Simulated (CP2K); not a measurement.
**BP2H3 (SMILES B1PP1): PM3**

What is the energy difference between two shapes of BP2H3 at PM3? 

Program for the calculation: CP2K 2026.2.

1 further run of the same task is left out (set aside as unsound or not needed).

**1. The structure to begin with**

BP2H3 has 6 atoms, charge 0, and is taken as a singlet. SMILES: `B1PP1`. The coordinates come from a GFN2-xTB relaxation.

Bond lengths: B1–P2 1.869 Å, B1–P3 1.869 Å, P2–P3 2.185 Å, B1–H4 1.156 Å, P2–H5 1.397 Å, P3–H6 1.397 Å. Angles: B1–P2–P3 54.2°, P2–B1–P3 71.5°, B1–P3–P2 54.2°, B1–P2–H5 94.8°, P3–P2–H5 94.1°, P2–B1–H4 144.2°, P3–B1–H4 144.2°, B1–P3–H6 94.9°, P2–P3–H6 93.9°.

**2. Energy and gradient at PM3**

qs.inp reads:

```
&GLOBAL
  PROJECT_NAME qs
  RUN_TYPE ENERGY_FORCE
  PRINT_LEVEL MEDIUM
&END

&FORCE_EVAL
  METHOD QUICKSTEP
  &DFT
    CHARGE 0
    MULTIPLICITY 1
    &QS
      METHOD PM3
      EPS_DEFAULT 1.0E-10
      &SE
        &COULOMB
          CUTOFF [angstrom] 50
          RC_RANGE [angstrom] 0
        &END
        &EXCHANGE
          CUTOFF [angstrom] 50
          RC_RANGE [angstrom] 0
        &END
      &END
    &END
    ! isolated system
    &POISSON
      PERIODIC NONE
      POISSON_SOLVER ANALYTIC
    &END
    &SCF
      SCF_GUESS ATOMIC
      EPS_SCF 1.0E-06
      MAX_SCF 80
      ADDED_MOS 2
      &DIAGONALIZATION
        ALGORITHM STANDARD
      &END
      &MIXING
        METHOD DIRECT_P_MIXING
        ALPHA 0.4
      &END
    &END
    &PRINT
      &MOMENTS
        PERIODIC F
        REFERENCE COM
        MAX_MOMENT 1
      &END
      &MO ON
        ENERGIES T
        OCCUPATION_NUMBERS T
        NDIGITS 6
        &EACH
          QS_SCF 0
        &END
        ADD_LAST NUMERIC
      &END
      &HIRSHFELD OFF
      &END
    &END
  &END
  &SUBSYS
    &CELL
      ABC [angstrom] 19.1 17.8 19.1
      PERIODIC NONE
    &END
    &COORD
      SCALED T
      B    0.46595340   0.47773258   0.46470157
      P    0.53622408   0.54967079   0.45277487
      P    0.52310681   0.47715000   0.54413141
      H    0.41754503   0.45032921   0.43884241
      H    0.58245497   0.50077022   0.41908901
      H    0.48317225   0.52970112   0.58091099
    &END
  &END
  ! extra output
  &PRINT
    &FORCES ON
    &END
  &END
&END
```

Command:

```bash
$ OMP_NUM_THREADS=1 cp2k.psmp -i qs.inp > qs.out 2>&1
```

The log of the run:

```text
CP2K| version string:                                       CP2K version 2026.2
[...]
 GLOBAL| Method name                                                        CP2K
[...]
 GLOBAL| Run type                                                   ENERGY_FORCE
[...]
                             - Atoms:                                          6
[...]
                             - Spherical basis functions:                     15
[...]
 Number of electrons:                                                         16
[...]
     1 P_Mix/Diag. 0.40E+00    0.0     0.63155533        -9.6758178235 -9.68E+00
[...]
    22 DIIS/Diag.  0.43E-06    0.0     0.00000040       -12.6904651587 -2.87E-12
  *** SCF run converged in    22 steps ***
  Core-core repulsion energy [eV]:                            540.31713874551713
  Core Hamiltonian energy [eV]:                              -486.78085584934911
  Two-electron integral energy [eV]:                         -797.72280329410592
  Electronic energy [eV]:                                    -885.64225749640207
  Total energy [eV]:                                         -345.32511875088500
  Atomic reference energy [eV]:                               346.46477181474052
  Heat of formation [kcal/mol]:                                26.28102607305167
[...]
 SE_DIPOLE| Moment [Debye]         -0.02567112      -0.01792884      -0.01688726
 SE_DIPOLE| Derivative [a.u.]       0.00000000       0.00000000       0.00000000
 ENERGY| Total FORCE_EVAL ( QS ) energy [hartree]            -12.690465158672920
 FORCES| Atomic forces [hartree/bohr]
 FORCES|   Atom     x               y               z               |f|
 FORCES|      1  1.86420693E-02  9.80012723E-03  9.96599249E-03   2.33000053E-02
 FORCES|      2  1.97279632E-03 -2.68511171E-02  6.65815266E-03   2.77345527E-02
 FORCES|      3 -1.27072421E-02  2.11574423E-02 -1.25530825E-02   2.76891900E-02
 FORCES|      4 -9.25270408E-03 -4.84582041E-03 -4.90474527E-03   1.15391089E-02
 FORCES|      5 -3.70282498E-03  9.77755496E-03 -4.05742726E-04   1.04630837E-02
 FORCES|      6  5.04790550E-03 -9.03818696E-03  1.23942532E-03   1.04262337E-02
 FORCES| Sum     5.55111512E-17  6.93889390E-17 -1.11022302E-16
 FORCES| Total atomic force                                       1.42205008E-16
[...]
```

Wall time 0.24 s (1 thread of Arm Neoverse V2, shared host).

**3. The distorted shape, same level**

run.inp reads:

```
&GLOBAL
  PROJECT_NAME run
  RUN_TYPE ENERGY_FORCE
  PRINT_LEVEL MEDIUM
&END
&FORCE_EVAL
  METHOD QUICKSTEP
  &DFT
    &QS
      METHOD PM3
      EPS_DEFAULT 1.0E-10
      &SE
        &COULOMB
          CUTOFF [angstrom] 50
          RC_RANGE [angstrom] 0
        &END
        &EXCHANGE
          CUTOFF [angstrom] 50
          RC_RANGE [angstrom] 0
        &END
      &END
    &END
    &POISSON
      PERIODIC NONE
      POISSON_SOLVER ANALYTIC
    &END
    &SCF
      SCF_GUESS ATOMIC
      EPS_SCF 1.0E-06
      MAX_SCF 80
      ADDED_MOS 2
      &DIAGONALIZATION
        ALGORITHM STANDARD
      &END
      &MIXING
        METHOD DIRECT_P_MIXING
        ALPHA 0.4
      &END
    &END
    &PRINT
      &MOMENTS
        PERIODIC F
        REFERENCE COM
        MAX_MOMENT 1
      &END
      &MO ON
        ENERGIES T
        OCCUPATION_NUMBERS T
        NDIGITS 6
        &EACH
          QS_SCF 0
        &END
        ADD_LAST NUMERIC
      &END
      &HIRSHFELD OFF
      &END
    &END
  &END
  &SUBSYS
    &CELL
      ABC 19.3 17.8 19.1
      PERIODIC NONE
    &END
    &COORD
      SCALED T
      B    0.46692845   0.47937699   0.46634607
      P    0.54086430   0.54931334   0.45097942
      P    0.52361803   0.47737329   0.54775607
      H    0.41558788   0.45068666   0.43755487
      H    0.58441212   0.50253548   0.41887738
      H    0.48894751   0.53292598   0.58112262
    &END
  &END
  &PRINT
    &FORCES ON
    &END
  &END
&END
```

Command:

```bash
$ OMP_NUM_THREADS=1 cp2k.psmp run.inp > run.out
```

The log of the run:

```text
CP2K| version string:                                       CP2K version 2026.2
[...]
 GLOBAL| Method name                                                        CP2K
[...]
 GLOBAL| Run type                                                   ENERGY_FORCE
[...]
                             - Atoms:                                          6
[...]
                             - Spherical basis functions:                     15
[...]
 Number of electrons:                                                         16
[...]
     1 P_Mix/Diag. 0.40E+00    0.0     0.68126657        -9.6959309114 -9.70E+00
[...]
    23 DIIS/Diag.  0.53E-06    0.0     0.00000095       -12.6848198033 -4.96E-12
  *** SCF run converged in    23 steps ***
  Core-core repulsion energy [eV]:                            532.84879989041599
  Core Hamiltonian energy [eV]:                              -486.17512630132114
  Two-electron integral energy [eV]:                         -783.69034881392759
  Electronic energy [eV]:                                    -878.02030070828494
  Total energy [eV]:                                         -345.17150081786889
  Atomic reference energy [eV]:                               346.46477181474052
  Heat of formation [kcal/mol]:                                29.82354004587909
[...]
 SE_DIPOLE| Moment [Debye]          0.05937624       0.03230542       0.08214212
 SE_DIPOLE| Derivative [a.u.]       0.00000000       0.00000000       0.00000000
 ENERGY| Total FORCE_EVAL ( QS ) energy [hartree]            -12.684819803265038
 FORCES| Atomic forces [hartree/bohr]
 FORCES|   Atom     x               y               z               |f|
 FORCES|      1  5.67054902E-04 -3.33509293E-04 -3.86021072E-03   3.91586600E-03
 FORCES|      2 -1.55470426E-02 -3.34986352E-02  2.81613879E-02   4.64427912E-02
 FORCES|      3 -8.11558444E-03  2.52796210E-02 -3.70181288E-02   4.55550635E-02
 FORCES|      4  2.07239227E-02  1.06900018E-02  1.21091640E-02   2.62752538E-02
 FORCES|      5  1.96307588E-03  1.73337590E-03 -4.49350459E-03   5.20094630E-03
 FORCES|      6  4.08573543E-04 -3.87085433E-03  5.10129227E-03   6.41666801E-03
 FORCES| Sum     8.32667268E-17 -1.66533454E-16  0.00000000E+00
 FORCES| Total atomic force                                       1.86190061E-16
[...]
```

Wall time 0.22 s (1 thread of Arm Neoverse V2, shared host).

**4. Summary of results**

At PM3:

| quantity | value |
| --- | --- |
| first shape: total energy | -12.69047 Eh |
| first shape: dipole moment | 0.04 D |
| first shape: HOMO energy | -9.03 eV |
| first shape: LUMO energy | -1.66 eV |
| first shape: HOMO–LUMO gap | 7.36 eV |
| first shape: heat of formation at this unrelaxed shape | 26.3 kcal/mol |
| first shape: largest force on an atom | 1.426 eV/Å |
| distorted shape: total energy | -12.68482 Eh |
| distorted shape: dipole moment | 0.11 D |
| distorted shape: HOMO energy | -9.05 eV |
| distorted shape: LUMO energy | -1.76 eV |
| distorted shape: HOMO–LUMO gap | 7.29 eV |
| distorted shape: heat of formation at this unrelaxed shape | 29.8 kcal/mol |
| distorted shape: largest force on an atom | 2.388 eV/Å |
| energy change with the atoms displaced | 0.154 eV |

In words: With the atoms displaced the energy rises by 0.15 eV (14.8 kJ/mol). The first shape isn't relaxed at this level, so the change isn't measured from a minimum. The largest force (first shape) is 1.43 eV/Å: the shape isn't a stationary point for this species at this level.
